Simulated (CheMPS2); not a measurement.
# SiH2F2 (SMILES F[SiH2]F): DMRG/ANO-RCC-MB, part 2 of 2

CheMPS2 1.8.12. Earlier steps stand in the parts before.

## 3. The doublet anion: a single-point energy at DMRG/ANO-RCC-MB

integrals.py

```python
import numpy as np
from pyscf import ao2mo, cc, dft, gto, lo, mcscf, mp, scf
from pyscf.tools import fcidump

mol = gto.M(atom="""
F     -1.079010     0.538200     0.980720
Si    -0.005220    -0.000540    -0.054090
F      1.247630    -0.520590     0.766910
H     -0.590470    -1.138740    -0.786300
H      0.427070     1.121680    -0.907250
""", basis="ano-rcc-mb", charge=-1, spin=1, verbose=3)
print("nao                      = %d" % (mol.nao))
mf = scf.ROHF(mol)
mf.conv_tol = 1e-10
mf.max_cycle = 200
mf.kernel()
if not mf.converged:
    mf = mf.newton().run(mf.mo_coeff, mf.mo_occ)
print("E(SCF)                   = %.10f" % (mf.e_tot))
ref = scf.UHF(mol).run(mf.make_rdm1(), conv_tol=1e-10)
pt = mp.MP2(ref, frozen=7).run()
mycc = cc.CCSD(ref, frozen=7)
mycc.max_cycle = 150
mycc.kernel()
print("MP2 total energy         = %.10f" % (pt.e_tot))
if mycc.converged:
    print(f"E(CCSD)                  = {mycc.e_tot:.10f}")
    print("E(CCSD(T))               = %.10f" % (mycc.e_tot + mycc.ccsd_t()))
ks = dft.UKS(mol, xc="pbe").set(conv_tol=1e-9, verbose=3).run(mf.make_rdm1())
if ks.converged:
    print("E(PBE)                   = %.8f" % (ks.e_tot))
ks = dft.UKS(mol, xc="tpssh").set(conv_tol=1e-9, verbose=3).run(mf.make_rdm1())
if ks.converged:
    print(f"E(TPSSh)                 = {ks.e_tot:.8f}")
ks = dft.UKS(mol, xc="hse06").set(conv_tol=1e-9, verbose=3).run(mf.make_rdm1())
if ks.converged:
    print("E(HSE06)                 = %.8f" % (ks.e_tot))
ks = dft.UKS(mol, xc="pbe0").set(conv_tol=1e-9, verbose=3).run(mf.make_rdm1())
if ks.converged:
    print("E(PBE0)                  = %.8f" % (ks.e_tot))
ks = dft.UKS(mol, xc="wb97x").set(conv_tol=1e-9, verbose=3).run(mf.make_rdm1())
if ks.converged:
    print("E(wB97X)                 = %.8f" % (ks.e_tot))
mo = mf.mo_coeff.copy()
for a, b in ((7, 17), (18, 21)):
    if b - a > 1:
        mo[:, a:b] = lo.Boys(mol, mo[:, a:b]).kernel()
mf.mo_coeff = mo
cas = mcscf.CASCI(mf, 14, 21)
h1, ecore = cas.get_h1eff()
fcidump.from_integrals("FCIDUMP", h1, cas.get_h2eff(), 14, 21, nuc=ecore, ms=1)
ci = mcscf.CASCI(mf, 14, (11, 10))
ci.fix_spin_(ss=0.75)
ci.fcisolver.conv_tol = 1e-10
ci.fcisolver.max_cycle = 200
ci.kernel()
print("FCI energy               = %.10f" % (ci.e_tot))
```

dmrg.input

```
FCIDUMP = FCIDUMP
GROUP = 0
MULTIPLICITY = 2
NELECTRONS = 21
IRREP = 0
EXCITATION = 0
SWEEP_STATES = 25, 50, 100, 200, 200
SWEEP_ENERGY_CONV = 1e-05, 1e-05, 1e-05, 1e-05, 1e-07
SWEEP_MAX_SWEEPS = 4, 3, 2, 2, 6
SWEEP_NOISE_PREFAC = 0.5, 0.05, 0.05, 0.005, 0.0
SWEEP_DVDSON_RTOL = 3e-05, 3e-05, 3e-05, 3e-05, 3e-06
NOCC = 0
NACT = 14
NVIR = 0
MOLCAS_FIEDLER = FALSE
PRINT_CORR = TRUE
TMP_FOLDER = .
```

The run is started by

```
$ python integrals.py && chemps2 --file=dmrg.input
```

Log:

```text
$ python integrals.py
nao                      = 21
converged SCF energy = -488.483916878699
E(SCF)                   = -488.4839168787
converged SCF energy = -488.486865567813  <S^2> = 0.76253891  2S+1 = 2.0124999
E(UMP2) = -488.535200810538  E_corr = -0.0483352427249858
E(SCS-UMP2) = -488.53843300238  E_corr = -0.0515674345669274
E(UCCSD) = -488.5492111135  E_corr = -0.06234554568651606
MP2 total energy         = -488.5352008105
E(CCSD)                  = -488.5492111135
UCCSD(T) correction = -0.0033554373886627
E(CCSD(T))               = -488.5525665509
converged SCF energy = -489.679670858141  <S^2> = 0.75139552  2S+1 = 2.001395
E(PBE)                   = -489.67967086
converged SCF energy = -490.020529085493  <S^2> = 0.75234449  2S+1 = 2.0023431
E(TPSSh)                 = -490.02052909
converged SCF energy = -489.701110789069  <S^2> = 0.75277408  2S+1 = 2.0027722
E(HSE06)                 = -489.70111079
converged SCF energy = -489.664483620431  <S^2> = 0.75284705  2S+1 = 2.002845
E(PBE0)                  = -489.66448362
converged SCF energy = -489.928095912413  <S^2> = 0.75312338  2S+1 = 2.0031209
E(wB97X)                 = -489.92809591
CASCI E = -488.576773696778  E(CI) = -90.4464531615226  S^2 = 0.7500000
FCI energy               = -488.5767736968

$ chemps2 --file=dmrg.input

Running chemps2 version 1.8.12 () with the following options:

   FCIDUMP            = FCIDUMP
   GROUP              = c1
   MULTIPLICITY       = 2
   NELECTRONS         = 21
   IRREP              = A
   EXCITATION         = 0
   SWEEP_STATES       = [ 25 ; 50 ; 100 ; 200 ; 200 ]
   SWEEP_ENERGY_CONV  = [ 1e-05 ; 1e-05 ; 1e-05 ; 1e-05 ; 1e-07 ]
   SWEEP_MAX_SWEEPS   = [ 4 ; 3 ; 2 ; 2 ; 6 ]
   SWEEP_NOISE_PREFAC = [ 0.5 ; 0.05 ; 0.05 ; 0.005 ; 0 ]
   SWEEP_DVDSON_RTOL  = [ 3e-05 ; 3e-05 ; 3e-05 ; 3e-05 ; 3e-06 ]
   NOCC               = [ 0 ]
   NACT               = [ 14 ]
   NVIR               = [ 0 ]
   MOLCAS_2RDM        =
   MOLCAS_3RDM        =
   MOLCAS_F4RDM       =
   MOLCAS_FOCK        =
   MOLCAS_FIEDLER     = FALSE
   MOLCAS_MPS         = FALSE
   MOLCAS_STATE_AVG   = FALSE
   PRINT_CORR         = TRUE
   TMP_FOLDER         = .

CheMPS2::Hamiltonian : Reading FCIDUMP file FCIDUMP
CheMPS2::Hamiltonian : Finished reading FCIDUMP file FCIDUMP

   CheMPS2: a spin-adapted implementation of DMRG for ab initio quantum chemistry

   Stats: nIt(DAVIDSON) = 17
Energy at sites (12, 13) is -487.295732373012
   Stats: nIt(DAVIDSON) = 21
Energy at sites (11, 12) is -487.896868796768
   Stats: nIt(DAVIDSON) = 23
Energy at sites (10, 11) is -488.504179384832
   Stats: nIt(DAVIDSON) = 7
Energy at sites (9, 10) is -488.506147059742
   Stats: nIt(DAVIDSON) = 6
Energy at sites (8, 9) is -488.506556465537
   Stats: nIt(DAVIDSON) = 6
Energy at sites (7, 8) is -488.50755093346
   Stats: nIt(DAVIDSON) = 6
Energy at sites (6, 7) is -488.507702681962
   Stats: nIt(DAVIDSON) = 6
Energy at sites (5, 6) is -488.50903587473
   Stats: nIt(DAVIDSON) = 5
Energy at sites (4, 5) is -488.510822851081
   Stats: nIt(DAVIDSON) = 7
Energy at sites (3, 4) is -488.514327832977
   Stats: nIt(DAVIDSON) = 5
Energy at sites (2, 3) is -488.514404951179
   Stats: nIt(DAVIDSON) = 2
Energy at sites (1, 2) is -488.514404889571
******************************************************************
***  Information on left sweep 0 of instruction 0:
***     Elapsed wall time        = 1.975373 seconds
***     Minimum energy           = -488.514404951179
***     Maximum discarded weight = 0
******************************************************************
   Stats: nIt(DAVIDSON) = 1
Energy at sites (0, 1) is -488.514404889571
   Stats: nIt(DAVIDSON) = 1
Energy at sites (1, 2) is -488.514404889571
   Stats: nIt(DAVIDSON) = 3
Energy at sites (2, 3) is -488.514404951213
   Stats: nIt(DAVIDSON) = 6
Energy at sites (3, 4) is -488.514965610543
   Stats: nIt(DAVIDSON) = 6
Energy at sites (4, 5) is -488.515669688176
   Stats: nIt(DAVIDSON) = 7
Energy at sites (5, 6) is -488.516553914267
   Stats: nIt(DAVIDSON) = 7
Energy at sites (6, 7) is -488.518426304217
   Stats: nIt(DAVIDSON) = 7
Energy at sites (7, 8) is -488.523313901057
   Stats: nIt(DAVIDSON) = 7
Energy at sites (8, 9) is -488.526328564935
   Stats: nIt(DAVIDSON) = 10
Energy at sites (9, 10) is -488.538862489225
   Stats: nIt(DAVIDSON) = 11
Energy at sites (10, 11) is -488.547071976257
   Stats: nIt(DAVIDSON) = 4
Energy at sites (11, 12) is -488.547037372548
******************************************************************
***  Information on right sweep 0 of instruction 0:
***     Elapsed wall time        = 1.229845 seconds
***     Minimum energy           = -488.547071976257
***     Maximum discarded weight = 0.000103711152271451
***     Energy difference with respect to previous leftright sweep = 488.547037372548
******************************************************************
[... 12 site updates ...]
[... 4 lines left out ...]
***     Maximum discarded weight = 0.00017204044745905
[... 6 lines left out ...]
***     Maximum discarded weight = 0.000222884483732634
[... 7 lines left out ...]
***     Maximum discarded weight = 0.000221750791219293
[... 6 lines left out ...]
***     Maximum discarded weight = 0.00022863916098837
[... 7 lines left out ...]
***     Maximum discarded weight = 0.000228558586382546
[... 6 lines left out ...]
***     Maximum discarded weight = 0.000231754753835534
[... 13 lines left out ...]
***     Minimum energy           = -488.573822341266
[... 6 lines left out ...]
***     Minimum energy           = -488.574617603805
[... 7 lines left out ...]
***     Minimum energy           = -488.574744773089
[... 6 lines left out ...]
***     Minimum energy           = -488.574990951585
[... 7 lines left out ...]
***     Minimum energy           = -488.574990983313
[... 6 lines left out ...]
***     Minimum energy           = -488.575048829759
[... 8 lines left out ...]
***     Maximum discarded weight during the last sweep     = 7.24212201198396e-05
[... 6 lines left out ...]
***     Maximum discarded weight = 7.13237534584903e-07
[... 6 lines left out ...]
***     Maximum discarded weight = 6.87285008149728e-06
[... 7 lines left out ...]
***     Maximum discarded weight = 7.41072312868202e-06
[... 6 lines left out ...]
***     Maximum discarded weight = 8.20561090730568e-06
[... 13 lines left out ...]
***     Minimum energy           = -488.576695709066
[... 6 lines left out ...]
***     Minimum energy           = -488.576745069019
[... 7 lines left out ...]
***     Minimum energy           = -488.576747567673
[... 6 lines left out ...]
***     Minimum energy           = -488.576749994371
[... 8 lines left out ...]
***     Maximum discarded weight during the last sweep     = 1.2575709105115e-06
[... 6 lines left out ...]
***     Maximum discarded weight = 1.26546775422564e-06
[... 6 lines left out ...]
***     Maximum discarded weight = 1.2694496959013e-06
[... 7 lines left out ...]
***     Maximum discarded weight = 1.28131303479238e-06
[... 6 lines left out ...]
***     Maximum discarded weight = 1.28129506659739e-06
[... 7 lines left out ...]
***     Maximum discarded weight = 1.28414169241751e-06
[... 6 lines left out ...]
***     Maximum discarded weight = 1.28355421224973e-06
[... 6 lines left out ...]
***     Minimum energy encountered during the last sweep   = -488.576750746371
***     Maximum discarded weight during the last sweep     = 1.28355421224973e-06
******************************************************************
********************************************
***  2-RDM and Correlations calculation  ***
********************************************
   N(N-1)                     = 420
   Double trace of DMRG 2-RDM = 420
   Econst + 0.5 * trace(2DM-A * Ham) = -488.576745950168
   NOON of irrep A = [ 1.99984460643008 , 1.99977059538222 , 1.99661004114828 , 1.99592068568903 , 1.99553168703478 , 1.99437445249662 , 1.99213463317209 , 1.97894181850015 , 1.97280652428929 , 1.97257774837669 , 0.999815642706234 , 0.0479979868699235 , 0.0273733624589366 , 0.026300215445666 ].
   Single-orbital entropies (Hamiltonian index order is used!) = [ 0.0582180465190523 , 0.0582110016552915 , 0.102517269692511 , 0.102520921002952 , 0.0491787432853834 , 0.0491790324021804 , 0.0354370193799408 , 0.0354612311438992 , 0.0354526493313747 , 0.0354304368628821 , 0.18783792546138 , 0.765161136293198 , 0.128427482105508 , 0.128422678356284 ].
   Idistance(0) = 0.758027381402133
   Idistance(1) = 5.12407022400683
   Idistance(2) = 43.6277273904445
***************************************************
***  Timing information 2-RDM and Correlations  ***
***************************************************
***     Elapsed wall time        = 1.442433 seconds
***************************************************
--------------------------------------------------------
Spin correlation function = 4 * ( < S_i^z S_j^z > - < S_i^z > * < S_j^z > )
Hamiltonian index order is used!

   Columns 1 to 8

    0.007241    0.000004   -0.000222   -0.000222   -0.000600   -0.000070   -0.000033   -0.000321
    0.000004    0.007240   -0.000222   -0.000222   -0.000070   -0.000600   -0.000321   -0.000033
   -0.000222   -0.000222    0.007259   -0.000418   -0.000045   -0.000044   -0.000191   -0.000057
[... 10 lines of this table left out ...]
   -0.000339   -0.000339    0.000485   -0.000219   -0.000028   -0.000028   -0.001641   -0.000393

   Columns 9 to 14

   -0.000033   -0.000321   -0.000131   -0.000392   -0.000339   -0.000339
   -0.000321   -0.000033   -0.000132   -0.000392   -0.000339   -0.000339
   -0.000057   -0.000189   -0.001388   -0.004063   -0.000219    0.000485
[... 10 lines of this table left out ...]
   -0.000392   -0.001643   -0.001002   -0.001372   -0.000904    0.011503

--------------------------------------------------------
Spin-flip correlation function = < S_i^+ S_j^- > + < S_i^- S_j^+ >
Hamiltonian index order is used!

   Columns 1 to 8

    0.007241    0.000004   -0.000222   -0.000222   -0.000600   -0.000070   -0.000033   -0.000321
    0.000004    0.007240   -0.000222   -0.000222   -0.000070   -0.000600   -0.000321   -0.000033
   -0.000222   -0.000222    0.007259   -0.000418   -0.000045   -0.000044   -0.000191   -0.000057
[... 10 lines of this table left out ...]
   -0.000339   -0.000339    0.000485   -0.000219   -0.000028   -0.000028   -0.001641   -0.000393

   Columns 9 to 14

   -0.000033   -0.000321   -0.000131   -0.000392   -0.000339   -0.000339
   -0.000321   -0.000033   -0.000132   -0.000392   -0.000339   -0.000339
   -0.000057   -0.000189   -0.001388   -0.004063   -0.000219    0.000485
[... 10 lines of this table left out ...]
   -0.000392   -0.001643   -0.001002   -0.001372   -0.000904    0.011503

--------------------------------------------------------
Density correlation function = < n_i n_j > - < n_i > * < n_j >
Hamiltonian index order is used!

   Columns 1 to 8

    0.012567    0.000024    0.000235    0.000235    0.001567    0.000072    0.000041    0.001545
    0.000024    0.012566    0.000235    0.000235    0.000071    0.001567    0.001544    0.000041
    0.000235    0.000235    0.045308    0.000485    0.000089    0.000088    0.000211    0.000129
[... 10 lines of this table left out ...]
   -0.002457   -0.002456   -0.041052   -0.002503   -0.000971   -0.000969   -0.002731   -0.001295

   Columns 9 to 14

    0.000041    0.001544   -0.010121   -0.002835   -0.002457   -0.002457
    0.001544    0.000041   -0.010119   -0.002835   -0.002456   -0.002456
    0.000129    0.000210   -0.003109   -0.000454   -0.002503   -0.041052
[... 10 lines of this table left out ...]
   -0.001294   -0.002730    0.005075   -0.000453    0.001828    0.052007

--------------------------------------------------------
Singlet diradical correlation function = < d_i,up d_j,down > + < d_i,down d_j,up > - < d_i,up > * < d_j,down > - < d_i,down > * < d_j,up >
Hamiltonian index order is used!

   Columns 1 to 8

   -0.000026    0.000010    0.000250    0.000250    0.001061    0.000069    0.000037    0.000886
    0.000010   -0.000026    0.000250    0.000250    0.000069    0.001061    0.000886    0.000037
    0.000250    0.000250   -0.000026    0.000495    0.000076    0.000075    0.000217    0.000099
[... 10 lines of this table left out ...]
    0.000904    0.000904    0.001336    0.000569    0.000452    0.000452    0.001722    0.000653

   Columns 9 to 14

    0.000037    0.000885    0.001974   -0.001298    0.000904    0.000904
    0.000886    0.000037    0.001974   -0.001297    0.000904    0.000904
    0.000099    0.000216    0.001894    0.001822    0.000569    0.001336
[... 10 lines of this table left out ...]
    0.000653    0.001723    0.002801   -0.000590    0.001360   -0.000066

--------------------------------------------------------
Two-orbital mutual information = 0.5 * ( s1(i) + s1(j) - s2(i,j) ) * ( 1 - delta(i,j) )
Hamiltonian index order is used!

   Columns 1 to 8

    0           0.000033    0.000901    0.000908    0.003395    0.000330    0.000127    0.002646
    0.000033    0           0.000922    0.000926    0.000479    0.003387    0.002649    0.000089
    0.000901    0.000922    0           0.002186    0.000194    0.000178    0.000639    0.000267
[... 10 lines of this table left out ...]
    0.002506    0.002500    0.057255    0.002037    0.000851    0.000851    0.004341    0.001483

   Columns 9 to 14

    0.000087    0.002642    0.011556    0.006235    0.002454    0.002506
    0.002645    0.000070    0.011536    0.006232    0.002455    0.002500
    0.000326    0.000612    0.007495    0.001849    0.002033    0.057255
[... 10 lines of this table left out ...]
    0.001495    0.004342    0.006270    0.003064    0.003000    0

--------------------------------------------------------
```

It took 2 min on 1 thread of Arm Neoverse V1, shared host; peak memory 0.22 GiB.

## 4. Summary of results

What follows sums up all 2 parts.

Level: DMRG/ANO-RCC-MB, 7 core orbitals frozen.

```
                                              quantity          value
                  run 1, DMRG/ANO-RCC-MB: total energy  -488.80524 Eh
run 1, DMRG/ANO-RCC-MB: T1 diagnostic of the CCSD step          0.010
                           doublet anion: total energy  -488.57675 Eh
     vertical electron affinity (to the doublet anion)      -6.217 eV
```

What this shows: The anion lies 6.22 eV (600 kJ/mol) above the neutral: the electron isn't bound at this level, and such a value depends on the basis. Without diffuse functions anions come out too high. In a minimal basis such a difference can be off by several eV, whatever the method. The basis (run 1, DMRG/ANO-RCC-MB) was made for a relativistic Hamiltonian, but the run is non-relativistic. The basis (doublet anion) was made for a relativistic Hamiltonian, but the run is non-relativistic.
